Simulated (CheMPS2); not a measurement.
# A workflow on CH3F (fluoromethane), part 2 of 4

CheMPS2 1.8.12. The steps go on from the part before.

### 3 The energy at DMRG/6-31G (ground state) (run 2)

Input file prepare.py:

```python
import numpy as np
from pyscf import ao2mo, gto, lo, mcscf, scf
from pyscf.tools import fcidump

mol = gto.M(atom="""
C     -0.09580911     0.06217199     0.01473986
F      2.06754935    -1.34265041    -0.31860782
H     -1.73609139    -1.18466931    -0.10960412
H     -0.19804330     1.50422200    -1.45886857
H     -0.03741658     0.96092573     1.87215167
""", basis="6-31g", unit="bohr", charge=0, verbose=3, max_memory=2000)
print("nao                           : %d" % (mol.nao))
mf = scf.RHF(mol)
mf.conv_tol = 1e-10
mf.max_cycle = 200
mf.kernel()
if not mf.converged:
    mf = mf.newton().run(mf.mo_coeff, mf.mo_occ)
print(f"E(HF)                         : {mf.e_tot:.10f}")
# split localisation
mo = mf.mo_coeff.copy()
for a, b in ((2, 9), (9, 24)):
    if b - a > 1:
        mo[:, a:b] = lo.PM(mol, mo[:, a:b]).kernel()
mf.mo_coeff = mo
# FCIDUMP for the DMRG program
cas = mcscf.CASCI(mf, 22, 14)
h1, ecore = cas.get_h1eff()
fcidump.from_integrals("FCIDUMP", h1, cas.get_h2eff(), 22, 14, nuc=ecore, ms=0)
```

Input file chemps2.input:

```
FCIDUMP = FCIDUMP
GROUP = 0
MULTIPLICITY = 1
NELECTRONS = 14
IRREP = 0
EXCITATION = 0
SWEEP_STATES = 5, 10, 10
SWEEP_ENERGY_CONV = 1e-04, 1e-04, 1e-06
SWEEP_MAX_SWEEPS = 3, 4, 6
SWEEP_NOISE_PREFAC = 0.05, 0.005, 0.0
SWEEP_DVDSON_RTOL = 1e-04, 1e-04, 1e-05
NOCC = 0
NACT = 22
NVIR = 0
MOLCAS_FIEDLER = TRUE
PRINT_CORR = TRUE
TMP_FOLDER = .
```

The run is started by

```sh
$ python prepare.py && chemps2 --file=chemps2.input
```

What it wrote:

```text
$ python prepare.py
nao                           : 24
converged SCF energy = -138.992965124811
E(HF)                         : -138.9929651248

$ chemps2 --file=chemps2.input

Running chemps2 version 1.8.12 () with the following options:

   FCIDUMP            = FCIDUMP
   GROUP              = c1
   MULTIPLICITY       = 1
   NELECTRONS         = 14
   IRREP              = A
   EXCITATION         = 0
   SWEEP_STATES       = [ 5 ; 10 ; 10 ]
   SWEEP_ENERGY_CONV  = [ 0.0001 ; 0.0001 ; 1e-06 ]
   SWEEP_MAX_SWEEPS   = [ 3 ; 4 ; 6 ]
   SWEEP_NOISE_PREFAC = [ 0.05 ; 0.005 ; 0 ]
   SWEEP_DVDSON_RTOL  = [ 0.0001 ; 0.0001 ; 1e-05 ]
   NOCC               = [ 0 ]
   NACT               = [ 22 ]
   NVIR               = [ 0 ]
   MOLCAS_2RDM        =
   MOLCAS_3RDM        =
   MOLCAS_F4RDM       =
   MOLCAS_FOCK        =
   MOLCAS_FIEDLER     = TRUE
   MOLCAS_MPS         = FALSE
   MOLCAS_STATE_AVG   = FALSE
   PRINT_CORR         = TRUE
   TMP_FOLDER         = .

CheMPS2::Hamiltonian : Reading FCIDUMP file FCIDUMP
CheMPS2::Hamiltonian : Finished reading FCIDUMP file FCIDUMP
   EdmistonRuedenberg::FiedlerGlobal : Cost function at start = 883.662796624848
   EdmistonRuedenberg::FiedlerGlobal : Cost function at end   = 214.075147886555
   EdmistonRuedenberg::FiedlerGlobal : Reordering = [ 15, 17, 16, 14, 6, 5, 1, 9, 7, 12, 10, 11, 13, 8, 4, 21, 18, 19, 2, 3, 0, 20 ].

   CheMPS2: a spin-adapted implementation of DMRG for ab initio quantum chemistry

   Stats: nIt(DAVIDSON) = 9
Energy at sites (20, 21) is -126.901360043744
   Stats: nIt(DAVIDSON) = 8
Energy at sites (19, 20) is -127.778820969004
   Stats: nIt(DAVIDSON) = 7
Energy at sites (18, 19) is -129.23623402515
   Stats: nIt(DAVIDSON) = 12
Energy at sites (17, 18) is -129.943428833377
   Stats: nIt(DAVIDSON) = 11
Energy at sites (16, 17) is -131.005816203265
   Stats: nIt(DAVIDSON) = 6
Energy at sites (15, 16) is -133.015547266944
   Stats: nIt(DAVIDSON) = 6
Energy at sites (14, 15) is -133.434404974398
   Stats: nIt(DAVIDSON) = 8
Energy at sites (13, 14) is -133.677566434558
   Stats: nIt(DAVIDSON) = 10
Energy at sites (12, 13) is -134.061413629673
   Stats: nIt(DAVIDSON) = 11
Energy at sites (11, 12) is -134.490131468401
   Stats: nIt(DAVIDSON) = 8
Energy at sites (10, 11) is -134.930023881213
   Stats: nIt(DAVIDSON) = 9
Energy at sites (9, 10) is -135.262772098861
   Stats: nIt(DAVIDSON) = 13
Energy at sites (8, 9) is -135.611345124056
   Stats: nIt(DAVIDSON) = 15
Energy at sites (7, 8) is -135.998642496934
   Stats: nIt(DAVIDSON) = 18
Energy at sites (6, 7) is -136.785712560609
   Stats: nIt(DAVIDSON) = 18
Energy at sites (5, 6) is -137.813845488429
   Stats: nIt(DAVIDSON) = 9
Energy at sites (4, 5) is -138.006217994145
   Stats: nIt(DAVIDSON) = 6
Energy at sites (3, 4) is -138.036373812795
   Stats: nIt(DAVIDSON) = 5
Energy at sites (2, 3) is -138.118794078583
   Stats: nIt(DAVIDSON) = 5
Energy at sites (1, 2) is -138.190392173287
******************************************************************
***  Information on left sweep 0 of instruction 0:
***     Elapsed wall time        = 31.417815 seconds
***     Minimum energy           = -138.190392173287
***     Maximum discarded weight = 0
******************************************************************
   Stats: nIt(DAVIDSON) = 1
Energy at sites (0, 1) is -138.19039214295
   Stats: nIt(DAVIDSON) = 2
Energy at sites (1, 2) is -138.190392173393
   Stats: nIt(DAVIDSON) = 4
Energy at sites (2, 3) is -138.19105100437
   Stats: nIt(DAVIDSON) = 6
Energy at sites (3, 4) is -138.202737798315
   Stats: nIt(DAVIDSON) = 9
Energy at sites (4, 5) is -138.283794966273
   Stats: nIt(DAVIDSON) = 10
Energy at sites (5, 6) is -138.316750927171
   Stats: nIt(DAVIDSON) = 6
Energy at sites (6, 7) is -138.319840079508
   Stats: nIt(DAVIDSON) = 7
Energy at sites (7, 8) is -138.37344316304
   Stats: nIt(DAVIDSON) = 7
Energy at sites (8, 9) is -138.402078658949
   Stats: nIt(DAVIDSON) = 6
Energy at sites (9, 10) is -138.420301381892
   Stats: nIt(DAVIDSON) = 5
Energy at sites (10, 11) is -138.424343560603
   Stats: nIt(DAVIDSON) = 5
Energy at sites (11, 12) is -138.431749077296
   Stats: nIt(DAVIDSON) = 6
Energy at sites (12, 13) is -138.443872471568
   Stats: nIt(DAVIDSON) = 5
Energy at sites (13, 14) is -138.445394086077
   Stats: nIt(DAVIDSON) = 4
Energy at sites (14, 15) is -138.445406700562
   Stats: nIt(DAVIDSON) = 3
Energy at sites (15, 16) is -138.445346106612
   Stats: nIt(DAVIDSON) = 4
[... 10 lines left out ...]
***     Minimum energy           = -138.491006877153
***     Maximum discarded weight = 0.00324732128483619
[... 6 lines left out ...]
***     Minimum energy           = -138.527687297554
***     Maximum discarded weight = 0.00341013466772977
[... 5 lines left out ...]
***     Minimum energy           = -138.554474892704
***     Maximum discarded weight = 0.00303489413543853
[... 6 lines left out ...]
***     Minimum energy           = -138.554821581325
***     Maximum discarded weight = 0.00247778944246808
[... 5 lines left out ...]
***     Minimum energy           = -138.560439875392
***     Maximum discarded weight = 0.00242231307301728
[... 7 lines left out ...]
***     Maximum discarded weight during the last sweep     = 0.00242231307301728
[... 5 lines left out ...]
***     Minimum energy           = -138.582788555027
***     Maximum discarded weight = 0.000270334471448236
[... 5 lines left out ...]
***     Minimum energy           = -138.616325149123
***     Maximum discarded weight = 0.000896143064557964
[... 6 lines left out ...]
***     Minimum energy           = -138.621759250258
***     Maximum discarded weight = 0.0010735521746325
[... 5 lines left out ...]
***     Minimum energy           = -138.624168269422
***     Maximum discarded weight = 0.00109470472989315
[... 6 lines left out ...]
***     Minimum energy           = -138.625306227986
***     Maximum discarded weight = 0.0012083319746375
[... 5 lines left out ...]
***     Minimum energy           = -138.625540997214
***     Maximum discarded weight = 0.00120944281471941
[... 6 lines left out ...]
***     Minimum energy           = -139.117451597594
***     Maximum discarded weight = 0.000730537401246827
[... 5 lines left out ...]
***     Minimum energy           = -139.167156814992
***     Maximum discarded weight = 0.000275980260549506
[... 7 lines left out ...]
***     Maximum discarded weight during the last sweep     = 0.000275980260549506
[... 5 lines left out ...]
***     Minimum energy           = -139.169422872666
***     Maximum discarded weight = 0.000434835732072669
[... 5 lines left out ...]
***     Minimum energy           = -139.17233692063
***     Maximum discarded weight = 0.00089332918403307
[... 6 lines left out ...]
***     Minimum energy           = -139.174195905663
***     Maximum discarded weight = 0.00107260734329984
[... 5 lines left out ...]
***     Minimum energy           = -139.174308023685
***     Maximum discarded weight = 0.000936066487098228
[... 6 lines left out ...]
***     Minimum energy           = -139.174844385366
***     Maximum discarded weight = 0.000882713656957428
[... 5 lines left out ...]
***     Minimum energy           = -139.174896152733
***     Maximum discarded weight = 0.00089691127045159
[... 6 lines left out ...]
***     Minimum energy           = -139.17498730429
***     Maximum discarded weight = 0.000873067092635324
[... 5 lines left out ...]
***     Minimum energy           = -139.174985562648
***     Maximum discarded weight = 0.000868970695755212
[... 6 lines left out ...]
***     Minimum energy           = -139.1750166054
***     Maximum discarded weight = 0.000861559010317702
[... 5 lines left out ...]
***     Minimum energy           = -139.175013867187
***     Maximum discarded weight = 0.000857210365034955
[... 6 lines left out ...]
***     Minimum energy           = -139.175029789135
***     Maximum discarded weight = 0.000853785631211123
[... 5 lines left out ...]
***     Minimum energy           = -139.175027299736
***     Maximum discarded weight = 0.000850641069752485
[... 7 lines left out ...]
***     Maximum discarded weight during the last sweep     = 0.000850641069752485
[... 21 lines left out ...]
   Columns 1 to 8

    0.005018    0.000001   -0.001096   -0.001092    0.000002    0.000000    0.000000    0.000000
    0.000001    0.004494   -0.000011   -0.000009   -0.000058   -0.001511   -0.001533   -0.000126
   -0.001096   -0.000011    0.008473   -0.000944   -0.001179   -0.000001   -0.000003   -0.000000
[... 18 lines of this table left out ...]
    0.000002   -0.000000    0.000165    0.000137   -0.001203   -0.000000   -0.000000   -0.000016

   Columns 9 to 16

   -0.000001    0.000000    0.000019    0.000010    0.000000    0.000005    0.000000    0.000000
   -0.000004   -0.000107   -0.000549   -0.000268   -0.000015   -0.000125   -0.000056   -0.000007
    0.000610   -0.000000   -0.000248   -0.000132   -0.000000   -0.000048   -0.000000   -0.000000
[... 18 lines of this table left out ...]
   -0.000540   -0.000005   -0.000019   -0.000009   -0.000003   -0.000016   -0.000000   -0.000000

   Columns 17 to 22

    0.000000    0.000000    0.000630    0.000628   -0.004126    0.000002
   -0.000104   -0.000005   -0.000001   -0.000004   -0.000001   -0.000000
   -0.000000   -0.000000   -0.005085   -0.001152    0.000651    0.000165
[... 18 lines of this table left out ...]
   -0.000000   -0.000000   -0.000276   -0.000267   -0.000004    0.002055

--------------------------------------------------------
Spin-flip correlation function = < S_i^+ S_j^- > + < S_i^- S_j^+ >
Hamiltonian index order is used!

   Columns 1 to 8

    0.005018    0.000001   -0.001096   -0.001092    0.000002    0.000000    0.000000    0.000000
    0.000001    0.004494   -0.000011   -0.000009   -0.000058   -0.001511   -0.001533   -0.000126
   -0.001096   -0.000011    0.008473   -0.000944   -0.001179   -0.000001   -0.000003   -0.000000
[... 18 lines of this table left out ...]
    0.000002   -0.000000    0.000165    0.000137   -0.001203   -0.000000   -0.000000   -0.000016

   Columns 9 to 16

   -0.000001    0.000000    0.000019    0.000010    0.000000    0.000005    0.000000    0.000000
   -0.000004   -0.000107   -0.000549   -0.000268   -0.000015   -0.000125   -0.000056   -0.000007
    0.000610   -0.000000   -0.000248   -0.000132   -0.000000   -0.000048   -0.000000   -0.000000
[... 18 lines of this table left out ...]
   -0.000540   -0.000005   -0.000019   -0.000009   -0.000003   -0.000016   -0.000000   -0.000000

   Columns 17 to 22

    0.000000    0.000000    0.000630    0.000628   -0.004126    0.000002
   -0.000104   -0.000005   -0.000001   -0.000004   -0.000001   -0.000000
   -0.000000   -0.000000   -0.005085   -0.001152    0.000651    0.000165
[... 18 lines of this table left out ...]
   -0.000000   -0.000000   -0.000276   -0.000267   -0.000004    0.002055

--------------------------------------------------------
Density correlation function = < n_i n_j > - < n_i > * < n_j >
Hamiltonian index order is used!

   Columns 1 to 8

    0.010221    0.000011    0.002043    0.002028    0.000954    0.000005    0.000005   -0.000001
    0.000011    0.039618    0.000037    0.000035    0.001096    0.001194    0.001204   -0.001438
    0.002043    0.000037    0.017364    0.002997    0.003000    0.000015    0.000015   -0.000003
[... 18 lines of this table left out ...]
   -0.000210   -0.000087   -0.000747   -0.000773   -0.002824   -0.000092   -0.000083    0.000018

   Columns 9 to 16

   -0.000870   -0.000003   -0.000082   -0.000048   -0.000000   -0.000038   -0.000001   -0.000000
   -0.001586   -0.001273   -0.032829   -0.000984   -0.000678   -0.000779   -0.000391   -0.000073
   -0.003177   -0.000009   -0.000495   -0.000271   -0.000001   -0.000181   -0.000003   -0.000002
[... 18 lines of this table left out ...]
    0.000511    0.000013    0.000027    0.000014    0.000004    0.000018    0.000003    0.000002

   Columns 17 to 22

   -0.000001   -0.000001   -0.002300   -0.002306   -0.009406   -0.000210
   -0.002902   -0.000112   -0.000027   -0.000026   -0.000010   -0.000087
   -0.000003   -0.000003   -0.012163   -0.006053   -0.002360   -0.000747
[... 18 lines of this table left out ...]
    0.000002    0.000003    0.000587    0.000559    0.000186    0.002870

--------------------------------------------------------
Singlet diradical correlation function = < d_i,up d_j,down > + < d_i,down d_j,up > - < d_i,up > * < d_j,down > - < d_i,down > * < d_j,up >
Hamiltonian index order is used!

   Columns 1 to 8

   -0.000013    0.000004    0.001554    0.001542    0.000442    0.000002    0.000002    0.000001
    0.000004   -0.000010    0.000022    0.000021    0.000570    0.001566    0.001579    0.000705
    0.001554    0.000022   -0.000036    0.002018    0.002032    0.000006    0.000007    0.000002
[... 18 lines of this table left out ...]
    0.000088    0.000018    0.000209    0.000225    0.001297    0.000017    0.000014    0.000018

   Columns 9 to 16

    0.000351    0.000002    0.000022    0.000015    0.000000    0.000013    0.000001    0.000000
    0.000438    0.000634    0.001546    0.000414    0.000236    0.000277    0.000096    0.000035
    0.000827    0.000005    0.000289    0.000167    0.000001    0.000089    0.000002    0.000001
[... 18 lines of this table left out ...]
    0.000537    0.000010    0.000024    0.000012    0.000003    0.000017    0.000002    0.000001

   Columns 17 to 22

    0.000000    0.000000    0.000658    0.000659    0.004558    0.000088
    0.000110    0.000050    0.000013    0.000015    0.000005    0.000018
    0.000001    0.000001    0.005369    0.002145    0.000680    0.000209
[... 18 lines of this table left out ...]
    0.000001    0.000001    0.000429    0.000414    0.000091   -0.000002

--------------------------------------------------------
Two-orbital mutual information = 0.5 * ( s1(i) + s1(j) - s2(i,j) ) * ( 1 - delta(i,j) )
Hamiltonian index order is used!

   Columns 1 to 8

    0           0.000001    0.003927    0.003897    0.001082    0.000001    0.000001    0.000000
    0.000001    0           0.000027    0.000024    0.001536    0.004523    0.004618    0.003057
    0.003927    0.000027    0           0.005455    0.005086    0.000005    0.000006    0.000000
[... 18 lines of this table left out ...]
    0.000225    0.000025    0.001109    0.001131    0.005578    0.000027    0.000021    0.000022

   Columns 9 to 16

    0.000947    0.000000    0.000033    0.000029    0.000000    0.000022    0.000000    0.000000
    0.001813    0.002697    0.047663    0.001923    0.001429    0.001405    0.000615    0.000123
    0.004628    0.000001    0.001046    0.000685    0.000000    0.000351    0.000001    0.000000
[... 18 lines of this table left out ...]
    0.002827    0.000008    0.000055    0.000053    0.000003    0.000156    0.000002    0.000001

   Columns 17 to 22

    0.000000    0.000000    0.004003    0.004003    0.025959    0.000225
    0.004680    0.000189    0.000004    0.000005    0.000001    0.000025
    0.000001    0.000000    0.025192    0.008654    0.004103    0.001109
[... 18 lines of this table left out ...]
    0.000002    0.000002    0.001011    0.000932    0.000214    0

--------------------------------------------------------
```

Wall time 53 s (1 thread of Arm Neoverse V1, shared host); peak memory 0.12 GiB.

No converged result was reached.

Runs 3 to 13 aren't shown in full; the table further down has their settings and results.

(Part 2 of 4 ends here.)
